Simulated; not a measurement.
Input (PBE0/6-31G*):

Input:
```yaml
crystal:
  periodic: [false, false, false]
  atoms:
    - {symbol: C, position_ang: [0.00053452, 0.00126565, 0.33943617]}
    - {symbol: H, position_ang: [0.00225136, 0.00533085, 1.42969220]}
    - {symbol: F, position_ang: [0.00598628, 1.25541479, -0.13307438]}
    - {symbol: F, position_ang: [1.08434551, -0.63379114, -0.12772827]}
    - {symbol: F, position_ang: [-1.09093829, -0.62305973, -0.12434282]}
basis:
  gaussian:
    orbitals: 6-31G*
hamiltonian:
  xc: {name: PBE0}
```

Output:

```
Functional definition: PBE0
integrals: 0.01 GiB planned
602 factors; their error is unknown
mean field: 0.15 GiB planned
mean field evaluation 1: about -9193.3518 eV, gradient 3.3e1 eV
mean field evaluation 2: about -9192.1784 eV, gradient 4.4e1 eV
mean field evaluation 4: about -9194.8846 eV, gradient 4.7e-1 eV
mean field evaluation 8: about -9194.8823 eV, gradient 5.3e-3 eV
mean field -9194.88230490 eV, -337.9056921901 hartree, gradient 1.7e-5 eV, S^2 0.000000; 0 other end points of the search recorded, 0 dependent functions left out
reference -9194.88231215 eV, -337.9056924564 hartree; 17, 17 occupied and 45, 45 virtual orbitals, 602 factors
Total energy: -9194.88231215 eV, -337.9056924564 hartree
```
